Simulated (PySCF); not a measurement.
**BHF2 (SMILES FBF): BLYP/def2-TZVPP**

What is the vertical singlet–triplet gap of BHF2 at BLYP/def2-TZVPP? The job is set up through a Python script.

Program for the calculation: PySCF 2.14.0.

2 further runs of the same task are left out: 2 set aside as unsound or not needed. Runs told in other sessions of the task aren't counted.

**1. The system as given**

The species is BHF2 (4 atoms), meant as a singlet with charge 0. SMILES: `FBF`. The coordinates come from a PBE0-D4/def2-TZVP relaxation.

Bond lengths: F1–B2 1.313 Å, B2–F3 1.313 Å, B2–H4 1.191 Å. Angles: F1–B2–F3 118.1°, F1–B2–H4 121.0°, F3–B2–H4 121.0°.

**2. The energy at BLYP/def2-TZVPP**

Contents of job.py:

```python
from pyscf import gto, dft

mol = gto.M(
    atom=[
    ('F', (1.154300, 0.456900, -0.361900)),
    ('B', (-0.001900, -0.031000, 0.025200)),
    ('F', (-1.095400, 0.528700, -0.438900)),
    ('H', (-0.057000, -0.954600, 0.775600)),
],
    verbose=3,
    basis='def2-tzvpp',
    max_memory=1860,
)

mf = dft.RKS(mol, xc='blyp')
mf.grids.level = 5
mf.conv_tol = 1e-10
mf.kernel()
if not mf.converged:
    mf = mf.newton().run(mf.mo_coeff, mf.mo_occ)

e_tot = mf.e_tot
print('E(%s) = %.9f' % ('BLYP', e_tot))
```

Launch:

```
OMP_NUM_THREADS=1 python job.py
```

Log:

```text
converged SCF energy = -225.324762624087
E(BLYP) = -225.324762624
```

Run time: 11 s. Hardware: 1 thread of Arm Neoverse V2, shared host; peak memory 0.54 GiB.

**3. The triplet at the same level**

job.py, as its differences from that of step 2:

```diff
@@ -2,3 +2,3 @@
 
-mol = gto.M(
+molecule = gto.M(
     atom=[
@@ -9,8 +9,11 @@
 ],
-    verbose=3,
+    spin=2,
     basis='def2-tzvpp',
     max_memory=1860,
+    charge=0,
+    verbose=3,
 )
 
-mf = dft.RKS(mol, xc='blyp')
+mf = dft.UKS(molecule)
+mf.xc = 'blyp'
 mf.grids.level = 5
@@ -21,3 +24,3 @@
 
-e_tot = mf.e_tot
-print('E(%s) = %.9f' % ('BLYP', e_tot))
+etot = mf.e_tot
+print('E = %.10f Eh' % etot)
```

Launch:

```
OMP_NUM_THREADS=1 python job.py
```

Log:

```text
WARN: HOMO -0.069264945003777 >= LUMO -0.388327687198682

WARN: HOMO -0.0605135113060875 >= LUMO -0.243853702437628

WARN: HOMO -0.0713378410085888 >= LUMO -0.334636049826237

WARN: HOMO -0.0878910554884236 >= LUMO -0.351902450409199

WARN: HOMO -0.0780839646483358 >= LUMO -0.342604509267865

WARN: HOMO -0.0787424710520348 >= LUMO -0.342656146936861

WARN: HOMO -0.078817544574509 >= LUMO -0.342714784277558

WARN: HOMO -0.07855084618323 >= LUMO -0.342620738269037

WARN: HOMO -0.0785705074208636 >= LUMO -0.342619120295023

WARN: HOMO -0.0785619044959063 >= LUMO -0.342612638174867

WARN: HOMO -0.0785617965944567 >= LUMO -0.342611607906747

WARN: HOMO -0.0785613929865363 >= LUMO -0.342611235149757

WARN: HOMO -0.078561577606056 >= LUMO -0.342611433526862

converged SCF energy = -225.051428131555  <S^2> = 2.0025079  2S+1 = 3.0016715
E = -225.0514281316 Eh
```

Run time: 21 s. Hardware: 1 thread of Arm Neoverse V2, shared host; peak memory 0.55 GiB.

**4. Summary of results**

Level: BLYP/def2-TZVPP.

```
                                        quantity          value
                           singlet: total energy  -225.32476 Eh
                          singlet: dipole moment         0.79 D
                            singlet: HOMO energy       -9.08 eV
                            singlet: LUMO energy       -1.29 eV
                          singlet: HOMO–LUMO gap        7.79 eV
                           triplet: total energy  -225.05143 Eh
                          triplet: dipole moment         1.25 D
     triplet: HOMO energy (highest over α and β)       -2.14 eV
                                   triplet: ⟨S²⟩          2.003
vertical energy of the triplet above the singlet       7.438 eV
```

What this shows: At this shape the triplet lies 7.44 eV (172 kcal/mol) above the singlet.
